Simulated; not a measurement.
in.yaml

```yaml
crystal:
  periodic: [false, false, false]
  atoms:
    - {symbol: N, position_ang: [-1.324864, -0.015822, -0.024626]}
    - {symbol: H, position_ang: [-1.622144, 0.952012, -0.024625]}
    - {symbol: H, position_ang: [-1.622143, -0.418121, 0.855634]}
    - {symbol: H, position_ang: [-0.230864, -0.015821, -0.024626]}
    - {symbol: F, position_ang: [1.161136, -0.015821, -0.024626]}
basis:
  gaussian: {orbitals: cc-pVDZ, fitting: {mean_field: def2-universal-jkfit}}
magnetization: {spin_polarized: false, initial_magnetization: 1}
hamiltonian: {xc: r2scan}
correlation: {active_space: {window: {electrons: 3, orbitals: 3}}}
```

```sh
$ dft run in.yaml --threads 1 --pin off --events-out ev --progress --plain --max-ram 2393MiB
```

Question: One thing in this input was set wrong on purpose, beside settings that are merely unusual. What is the gravest fault, and what does the program do?

Answer: Active space on a functional. How the run ends: refused.
```
Error: invalid value for `correlation.active_space`: it starts from restricted Hartree–Fock orbitals; set hamiltonian.xc: hf without magnetization.spin_polarized
```

Run time: the run behind this (5 atoms in its input) lasted 0.03 s of wall time on one thread of Arm Neoverse V1. The host was shared, so the time is rough. The program was a development build.
